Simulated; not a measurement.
C4H5F can be A, `C=C=CCF`, or B, `C=C/C=C\F`.

Program: an electronic-structure code. Geometries: PBE0-D4/def2-TZVP. ΔE: electronic, gas phase. CCSD(T)/CBS is the MP2 limit (def2-TZVPP, def2-QZVPP) plus CCSD(T) − MP2 in def2-TZVPP, frozen cores. Functionals use def2-TZVPP. B3LYP here is the variant with VWN-RPA as its local correlation; programs differ in this. One conformer a species, not always the lowest.

Problem. Which isomer does CCSD(T)/CBS put lower? Give the gap. (An estimate is asked.)

Solution. The program gave: B, by 62.3 kJ/mol.

Problem. Give E(B) − E(A) in kJ/mol with CCSD(T)/def2-TZVPP, B3LYP-D4, B2PLYP, HF/def2-TZVPP, PBE-D4, B3LYP, ωB97M-V. (Best estimate.)

Solution. The program gave: CCSD(T)/def2-TZVPP -62.6, B3LYP-D4 -59.8, B2PLYP -60.4, HF/def2-TZVPP -59.4, PBE-D4 -60.4, B3LYP -58.3, ωB97M-V -57.1. None reverses the order clearly.

Largest T1 diagnostic: 0.012.

In def2-TZVPP, CCSD(T) changes the Hartree–Fock value by −3.2 kJ/mol (the triples alone add −2.0 kJ/mol) and MP2 changes it by −4.3 kJ/mol.

Wall times of runs on species here (10 atoms): PBE-D4/def2-TZVPP single point (2 runs), 1.9 to 2.8 s each; CCSD(T)/def2-TZVPP single point (2 runs), 1.7 to 2.1 min each. They ran on 2 to 4 threads (processor not recorded). The program was a development build.
